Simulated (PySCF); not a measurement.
Isomers of C5H8O, one GFN2-xTB conformer each. Single-point energies are computed at PBE0/def2-SVPD (PySCF, gas phase, no added dispersion term), electronic only.

```
                  SMILES  GFN2-xTB relative energy (kcal/mol)
               O=CCC1CC1                                  0.0
OC[C@@H]1[C@H]2C[C@@H]12                                 23.6
                C=C=CCOC                                 23.6
```

Conformers: `[O:1]=[CH:2][CH2:3][CH:4]1[CH2:5][CH2:6]1` with O1–C2–C3–C4 -133°, C2–C3–C4–C5 149°; `[OH:1][CH2:2][C@@H:3]1[C@H:4]2[CH2:5][C@@H:6]12` with H–O1–C2–C3 -55°, O1–C2–C3–C4 158°; `[CH2:1]=[C:2]=[CH:3][CH2:4][O:5][CH3:6]` with C2–C3–C4–O5 121°, C3–C4–O5–C6 -70°.

Question: What does PBE0/def2-SVPD give for the same structures?

Answer: 
| SMILES | PBE0/def2-SVPD E (Eh) | PBE0/def2-SVPD (kcal/mol) | GFN2-xTB (kcal/mol) | point group |
| --- | --- | --- | --- | --- |
| O=CCC1CC1 | -270.03175 | 0.0 | 0.0 | C1 |
| OC[C@@H]1[C@H]2C[C@@H]12 | -269.99153 | 25.2 | 23.6 | C1 |
| C=C=CCOC | -269.98115 | 31.8 | 23.6 | C1 |

Both levels put the same isomer lowest; measured from each level's own lowest isomer, the values differ by up to 8.2 kcal/mol (C=C=CCOC: 23.6 against 31.8). As drawn, the lowest has a three-membered ring and a C=O bond, which the highest lacks; the highest has cumulated double bonds and a C=C bond outside aromatic rings, which the lowest lacks.

Question: Which frontier levels, dipoles and rotational constants go with these structures?

Answer: 
```tsv
SMILES	HOMO (eV, PBE0/def2-SVPD)	LUMO (eV)	dipole (D)	A, B, C (MHz)
O=CCC1CC1	-7.35	-0.73	3.07	10043, 1928, 1806
OC[C@@H]1[C@H]2C[C@@H]12	-7.38	0.66	2.05	11648, 2138, 2013
C=C=CCOC	-7.41	0.17	1.31	8261, 1884, 1664
```

Timing: 3 timed runs behind this (TDDFT PBE0/def2-SVPD; inputs of 14 atoms) took 20 to 72 s of wall time each, on one thread of Intel Xeon Platinum 8259CL or Intel Xeon at 2.5 GHz (where recorded). Some hosts were shared with other jobs, which can slow a run.
